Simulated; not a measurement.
System: antifluorite Na₂Se. Method: r²SCAN (plane waves, PAW).

Run with plane-wave cutoff 560 eV, 8×8×8 k mesh, Fermi–Dirac smearing 0.01 eV, scalar-relativistic PAW data made under PBE.

Cell (relaxed at this level):

```
CELL_PARAMETERS angstrom
      0.00000     3.39139     3.39139
      3.39139     0.00000     3.39139
      3.39139     3.39139     0.00000
ATOMIC_POSITIONS crystal
  Na 0.25000 0.25000 0.25000
  Na 0.75000 0.75000 0.75000
  Se 0.00000 0.00000 0.00000
```

Problem. Give the computed bulk modulus B0, band gap and pressure derivative B′ of the bulk modulus.

Solution. 
- bulk modulus B0: 26.2 GPa
- band gap: 2.66 eV (direct)
- pressure derivative B′ of the bulk modulus: 4.3

Spin–orbit coupling is not included.
